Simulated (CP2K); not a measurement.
# B2PH7 (SMILES B[PH2+][BH3-]) at AM1

Aim: the vertical singlet–triplet gap of B2PH7 at AM1, from 2 runs. 

The calculation is run with CP2K 2026.2.

**1. Starting point**

The species is B2PH7 (10 atoms), meant as a singlet with charge 0. As SMILES, `B[PH2+][BH3-]`. The coordinates come from a GFN2-xTB relaxation.

Bond lengths: B1–P2 1.835 Å, P2–B3 1.948 Å, B1–H4 1.168 Å, B1–H5 1.167 Å, P2–H6 1.383 Å, P2–H7 1.384 Å, B3–H8 1.189 Å, B3–H9 1.192 Å, B3–H10 1.192 Å. Some angles: B1–P2–B3 109.9°, B1–P2–H6 110.2°, B1–P2–H7 110.2°, B3–P2–H6 113.6°, B3–P2–H7 113.9°, P2–B1–H4 119.5°, P2–B1–H5 119.5°, P2–B3–H8 104.5°, P2–B3–H9 104.7°, P2–B3–H10 104.8°.

**2. Energy and forces at AM1**

molecule.xyz reads:

```xyz
10

B     -1.337570     0.322430    -1.001140
P      0.153200     0.715070    -0.005340
B      0.882520    -0.916050     0.770480
H     -2.380750     0.267450    -0.477810
H     -1.215440     0.004950    -2.117760
H     -0.139400     1.691490     0.929760
H      1.062190     1.429400    -0.765390
H      1.832650    -0.554150     1.387120
H      0.000570    -1.351600     1.443890
H      1.142040    -1.608990    -0.163820
```

mol.inp reads:

```
&GLOBAL
  PROJECT mol
  RUN_TYPE ENERGY_FORCE
  PRINT_LEVEL MEDIUM
&END GLOBAL

&FORCE_EVAL
  METHOD Quickstep
  &DFT
    &QS
      METHOD AM1
      EPS_DEFAULT 1.0E-10
      &SE
        &COULOMB
          CUTOFF [angstrom] 50
          RC_RANGE [angstrom] 0
        &END COULOMB
        &EXCHANGE
          CUTOFF [angstrom] 50
          RC_RANGE [angstrom] 0
        &END EXCHANGE
      &END SE
    &END QS
    # cluster boundary conditions
    &POISSON
      PERIODIC NONE
      POISSON_SOLVER ANALYTIC
    &END POISSON
    &SCF
      SCF_GUESS ATOMIC
      EPS_SCF 1.0E-06
      MAX_SCF 30
      &OT
        MINIMIZER CG
        PRECONDITIONER FULL_SINGLE_INVERSE
      &END OT
      &OUTER_SCF
        EPS_SCF 1.0E-06
        MAX_SCF 10
      &END OUTER_SCF
    &END SCF
    # extra output
    &PRINT
      &MOMENTS
        PERIODIC F
        REFERENCE COM
        MAX_MOMENT 1
      &END MOMENTS
      &MO_CUBES
        NLUMO 5
        NHOMO -1
        WRITE_CUBE F
      &END MO_CUBES
      &HIRSHFELD OFF
      &END HIRSHFELD
    &END PRINT
  &END DFT
  # atoms, cell and kinds
  &SUBSYS
    &CELL
      ABC 20.2 19.3 19.6
      PERIODIC NONE
    &END CELL
    &TOPOLOGY
      COORD_FILE_NAME molecule.xyz
      COORD_FILE_FORMAT XYZ
      &CENTER_COORDINATES
      &END CENTER_COORDINATES
    &END TOPOLOGY
  &END SUBSYS
  # extra output
  &PRINT
    &FORCES ON
    &END FORCES
  &END PRINT
&END FORCE_EVAL
```

On the command line:

```
$ OMP_NUM_THREADS=1 cp2k.psmp -i mol.inp > mol.out 2>&1
```

Output:

```text
CP2K| version string:                                       CP2K version 2026.2
 CP2K| Input file name                                                   mol.inp

 GLOBAL| Basis set file name                                           BASIS_SET
 GLOBAL| Potential file name                                           POTENTIAL
 GLOBAL| Coordinate file name                                       molecule.xyz
 GLOBAL| Method name                                                        CP2K
 GLOBAL| Project name                                                        mol
 GLOBAL| Run type                                                   ENERGY_FORCE
 GLOBAL| FFT library                                                       FFTW3
 GLOBAL| Diagonalization library                                       ScaLAPACK
 GLOBAL| Global print level                                               MEDIUM
 GLOBAL| Total number of message passing processes                             1
 GLOBAL| Number of threads for this process                                    1
 GLOBAL| CPU model name            Intel(R) Xeon(R) Platinum 8375C CPU @ 2.90GHz

 CELL| Volume [angstrom^3]:                                          7641.256000
 CELL| Vector a [angstrom]:      20.200     0.000     0.000   |a| =    20.200000
 CELL| Vector b [angstrom]:       0.000    19.300     0.000   |b| =    19.300000
 CELL| Vector c [angstrom]:       0.000     0.000    19.600   |c| =    19.600000
 CELL| Angle (b,c), alpha [degree]:                                    90.000000
 CELL| Angle (a,c), beta  [degree]:                                    90.000000
 CELL| Angle (a,b), gamma [degree]:                                    90.000000
 CELL| Numerically orthorhombic:                                             YES
 CELL| Periodicity                                                          NONE

 GENERATE|  Preliminary Number of Bonds generated:                             0
 GENERATE|  Achieved consistency in connectivity generation.

                                   2008 - 2015

 SEMIEMPIRICAL|                             Coulomb Integral cutoff/taper values
 SEMIEMPIRICAL| Cutoff [a.u.]                                             94.486
 SEMIEMPIRICAL| Taper  [a.u.]                                             94.486
 SEMIEMPIRICAL| Range  [a.u.]                                              0.000

 SEMIEMPIRICAL|                            Exchange Integral cutoff/taper values
 SEMIEMPIRICAL| Cutoff [a.u.]                                             94.486
 SEMIEMPIRICAL| Taper  [a.u.]                                             94.486
 SEMIEMPIRICAL| Range  [a.u.]                                              0.000

 ATOMIC KIND INFORMATION

  1. Atomic kind: B                                     Number of atoms:       2

     Orbital Basis Set                                              Boron_STO-6G

       Number of orbital shell sets:                                           2
       Number of orbital shells:                                               2
       Number of primitive Cartesian functions:                               12
       Number of Cartesian basis functions:                                    4
       Number of spherical basis functions:                                    4
       Norm type:                                                              2

     AE Potential information for                                          Boron
       Gaussian exponent of the core charge distribution:               2.974420
       Electronic configuration (s p d ...):                       2   1   0   0

  2. Atomic kind: P                                     Number of atoms:       1

     Orbital Basis Set                                         Phosphorus_STO-6G

       Number of orbital shell sets:                                           2
       Number of orbital shells:                                               2
       Number of primitive Cartesian functions:                               12
       Number of Cartesian basis functions:                                    4
       Number of spherical basis functions:                                    4
       Norm type:                                                              2

     AE Potential information for                                     Phosphorus
       Gaussian exponent of the core charge distribution:               1.779993
       Electronic configuration (s p d ...):                       2   3   0   0

  3. Atomic kind: H                                     Number of atoms:       7

     Orbital Basis Set                                           Hydrogen_STO-6G

       Number of orbital shell sets:                                           1
       Number of orbital shells:                                               1
       Number of primitive Cartesian functions:                                6
       Number of Cartesian basis functions:                                    1
       Number of spherical basis functions:                                    1
       Norm type:                                                              2

     AE Potential information for                                       Hydrogen
       Gaussian exponent of the core charge distribution:              12.500000
       Electronic configuration (s p d ...):                       1   0   0   0

 MOLECULE KIND INFORMATION

 All atoms are their own molecule, skipping detailed information

 TOTAL NUMBERS AND MAXIMUM NUMBERS

  Total number of            - Atomic kinds:                                   3
                             - Atoms:                                         10
                             - Shell sets:                                    13
                             - Shells:                                        13
                             - Primitive Cartesian functions:                 78
                             - Cartesian basis functions:                     19
                             - Spherical basis functions:                     19

  Maximum angular momentum of the orbital basis functions:                     1

 MODULE QUICKSTEP: ATOMIC COORDINATES IN ANGSTROM

   Atom Kind Element         X             Y             Z       Z(eff)     Mass
      1    1 B     5      9.036480      9.931180      9.135795   3.0000  10.8110
      2    2 P    15     10.527250     10.323820     10.131595   5.0000  30.9738
      3    1 B     5     11.256570      8.692700     10.907415   3.0000  10.8110
[... 6 lines of this table left out ...]
     10    3 H     1     11.516090      7.999760      9.973115   1.0000   1.0079

 SCF PARAMETERS         Density guess:                                    ATOMIC
                        --------------------------------------------------------
                        max_scf:                                              30
                        max_scf_history:                                       0
                        max_diis:                                              4
                        --------------------------------------------------------
                        eps_scf:                                        1.00E-06
                        eps_scf_history:                                0.00E+00
                        eps_diis:                                       0.00E+00
                        eps_eigval:                                     1.00E-05
                        --------------------------------------------------------
                        level_shift [a.u.]:                             0.000000
                        --------------------------------------------------------
                        Outer loop SCF in use
                        No variables optimised in outer loop
                        eps_scf                                         1.00E-06
                        max_scf                                               10
                        No outer loop optimization
                        step_size                                       5.00E-01

 PW_GRID| Information for grid number                                          1
 PW_GRID| Cutoff [a.u.]                                                      1.0
 PW_GRID| spherical cutoff:                                                   NO
 PW_GRID|   Bounds   1             -9       8                Points:          18
 PW_GRID|   Bounds   2             -9       8                Points:          18
 PW_GRID|   Bounds   3             -9       8                Points:          18
 PW_GRID| Volume element (a.u.^3)   8.842         Volume (a.u.^3)     51565.7521
 PW_GRID| Grid span                                                    FULLSPACE

 POISSON| Solver                                                        ANALYTIC
 POISSON| Periodicity                                                       NONE

 Extrapolation method: initial_guess

 Number of electrons:                                                         18
 Number of occupied orbitals:                                                  9
 Number of molecular orbitals:                                                 9

 Number of orbital functions:                                                 19
 Number of independent orbital functions:                                     19

 SCF WAVEFUNCTION OPTIMIZATION

  ----------------------------------- OT ---------------------------------------
  Minimizer      : CG                  : conjugate gradient
  Preconditioner : FULL_SINGLE_INVERSE : inversion of
                                         H + eS - 2*(Sc)(c^T*H*c+const)(Sc)^T
  Precond_solver : DEFAULT
  Line search    : 2PNT                : 2 energies, one gradient
  stepsize       :    0.08000000                  energy_gap     :    0.08000000
  eps_taylor     :   0.10000E-15                  max_taylor     :             4
  ----------------------------------- OT ---------------------------------------

  Step     Update method      Time    Convergence         Total energy    Change
  ------------------------------------------------------------------------------
     1 OT CG       0.80E-01    0.0     0.32589529        -9.8035590367 -9.80E+00
     - OT LS       0.25E+00    0.0                      -11.0251526230
     2 OT CG       0.25E+00    0.0     0.13422765       -10.4662758780 -6.63E-01
[... 55 lines of this table left out ...]
    30 OT CG       0.13E+00    0.0     0.00111311       -13.2573121399 -2.00E-05

  Leaving inner SCF loop after reaching    30 steps.

  Core-core repulsion energy [eV]:                            788.90357130556322
  Core Hamiltonian energy [eV]:                              -495.16990973369786
  Two-electron integral energy [eV]:                        -1308.96694223272880
  Electronic energy [eV]:                                   -1149.65338085006238

  Total energy [eV]:                                         -360.74980954449910

  Atomic reference energy [eV]:                               362.50789121635495
  Heat of formation [kcal/mol]:                                40.54232969837707

  outer SCF iter =    1 RMS gradient =   0.11E-02 energy =        -13.2573121399

  ----------------------------------- OT ---------------------------------------
  Minimizer      : CG                  : conjugate gradient
  Preconditioner : FULL_SINGLE_INVERSE : inversion of
                                         H + eS - 2*(Sc)(c^T*H*c+const)(Sc)^T
  Precond_solver : DEFAULT
  Line search    : 2PNT                : 2 energies, one gradient
  stepsize       :    0.08000000                  energy_gap     :    0.08000000
  eps_taylor     :   0.10000E-15                  max_taylor     :             4
  ----------------------------------- OT ---------------------------------------

  Step     Update method      Time    Convergence         Total energy    Change
  ------------------------------------------------------------------------------
     1 OT CG       0.80E-01    0.0     0.00152837       -13.2573328952 -2.08E-05
     - OT LS       0.32E+00    0.0                      -13.2573618180
     2 OT CG       0.32E+00    0.0     0.00061741       -13.2574121983 -7.93E-05
[... 17 lines of this table left out ...]
    11 OT CG       0.36E+00    0.0     0.00000040       -13.2574287441 -4.37E-11

  *** SCF run converged in    11 steps ***

  Core-core repulsion energy [eV]:                            788.90357130556322
  Core Hamiltonian energy [eV]:                              -495.52834531762278
  Two-electron integral energy [eV]:                        -1308.25641699004700
  Electronic energy [eV]:                                   -1149.65655381264628

  Total energy [eV]:                                         -360.75298250708312

  Atomic reference energy [eV]:                               362.50789121635495
  Heat of formation [kcal/mol]:                                40.46915943714346

  outer SCF iter =    2 RMS gradient =   0.40E-06 energy =        -13.2574287441
  outer SCF loop converged in   2 iterations or   80 steps

 POPULATION ANALYSIS

  # Atom   Element   Kind        Atomic population                    Net charge
       1      B         1                 2.691632                      0.308368
       3      B         1                 2.973179                      0.026821
       2      P         2                 5.078955                     -0.078955
[... 6 lines of this table left out ...]
      10      H         3                 1.107205                     -0.107205
 # Total charge                          18.000000                      0.000000

 SE_DIPOLE| Dipole type                                             non-periodic
 SE_DIPOLE| Moment [a.u.]           0.97560552      -1.68255172       0.95815568
 SE_DIPOLE| Moment [Debye]          2.47974166      -4.27661948       2.43538859
 SE_DIPOLE| Derivative [a.u.]       0.00000000       0.00000000       0.00000000

 *** WARNING in qs_scf_post_se.F:140 :: Printing of MO cube files not ***
 *** implemented for Semi-Empirical method.                           ***

 ENERGY| Total FORCE_EVAL ( QS ) energy [hartree]            -13.257428744120677

 FORCES| Atomic forces [hartree/bohr]
 FORCES|   Atom     x               y               z               |f|
 FORCES|      1  2.38831456E-02  5.87742813E-03  1.68868649E-02   2.98347953E-02
 FORCES|      2 -1.42141082E-02 -9.75744561E-03 -8.57012426E-03   1.92534580E-02
 FORCES|      3  7.44447033E-03 -1.57436297E-02  7.94210097E-03   1.91405063E-02
[... 7 lines of this table left out ...]
 FORCES| Sum    -6.93889390E-17  3.33066907E-16 -2.04697370E-16
 FORCES| Total atomic force                                       3.97050882E-16

 MEMORY| Estimated peak process memory [MiB]                                 187

 -------------------------------------------------------------------------------
 ----                             MULTIGRID INFO                            ----
 -------------------------------------------------------------------------------
 total grid count     :           930              cutoff [a.u.]            1.00

 -------------------------------------------------------------------------------
 -                                                                             -
 -                                T I M I N G                                  -
 -                                                                             -
 -------------------------------------------------------------------------------
 SUBROUTINE                       CALLS  ASD         SELF TIME        TOTAL TIME
                                MAXIMUM       AVERAGE  MAXIMUM  AVERAGE  MAXIMUM
 CP2K                                 1  1.0    0.005    0.005    0.535    0.535
 qs_forces                            1  2.0    0.000    0.000    0.520    0.520
 qs_energies                          1  3.0    0.000    0.000    0.518    0.518
 scf_env_do_scf                       1  4.0    0.000    0.000    0.513    0.513
 scf_env_do_scf_inner_loop           80  5.0    0.007    0.007    0.499    0.499
 qs_scf_new_mos                      80  6.0    0.001    0.001    0.436    0.436
 qs_scf_loop_do_ot                   80  7.0    0.001    0.001    0.435    0.435
 ot_scf_mini                         80  8.0    0.001    0.001    0.404    0.404
 dbcsr_multiply_generic            1057 10.9    0.023    0.023    0.356    0.356
 ot_mini                             80  9.0    0.001    0.001    0.192    0.192
 qs_ot_get_derivative                41 10.0    0.000    0.000    0.170    0.170
 make_m2s                          2114 11.9    0.011    0.011    0.164    0.164
 qs_ot_get_p                         82  9.0    0.001    0.001    0.158    0.158
 make_images                       2114 12.9    0.023    0.023    0.102    0.102
 qs_ot_get_derivative_diag           29 11.0    0.001    0.001    0.099    0.099
 -------------------------------------------------------------------------------

 -------------------------------------------------------------------------------
```

Wall time 1.6 s (1 thread of Intel Xeon Platinum 8375C at 2.90GHz (Ice Lake), shared host); peak memory 0.19 GiB.

[end of part 1 of 2]
